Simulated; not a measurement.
bcc Zr (high-temperature phase) was calculated with rVV10 (plane waves, PAW).

Numerical settings: plane-wave cutoff 500 eV, scalar-relativistic PAW data made under PBE.

Computed at the level's own relaxed cell.

**Question.** Give the computed volume per atom and lattice parameter a.

**Answer.** 
- volume per atom: 23.23 Å³/atom
- lattice parameter a: 3.595 Å

Note: symmetry holds this phase in the static calculation, where it need not be a minimum; held by symmetry at 0 K, a high-temperature phase can be a saddle point.

Static lattice: no zero-point or thermal effects.

It cost very roughly 40 core-seconds of CPU time.
